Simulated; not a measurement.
Species: CF₂, charge 0, multiplicity 1. 
Coordinates optimised at B3LYP-D3(BJ)/def2-TZVP:
```
C
F 1 1.3036
F 1 1.3036 2 104.75
```
Charge 0, spin multiplicity 1.

Basis-set convergence of Hartree-Fock and MP2 correlation energies (hartree) with the program. Cores are frozen in the correlated levels unless marked. Spin-orbit coupling is left out. Non-relativistic.

The Hartree-Fock reference is unstable (checked in the largest basis), which strains HF and MP2. 

```
basis    functions       E(HF)  E(corr, MP2)
-------  ---------  ----------  ------------
cc-pVDZ         42  -236.67267      -0.48443
cc-pVTZ         90  -236.75425      -0.63450
cc-pVQZ        165  -236.77350      -0.69018
```

Extrapolating the two largest sets (X = 3 and 4) as X^-3: E(corr) = (64·(-0.69018) - 27·(-0.63450))/37 = -0.7308 Eh, an estimate of the basis-set limit. The largest set recovers 94.4 % of it, the smallest 66.3 %.
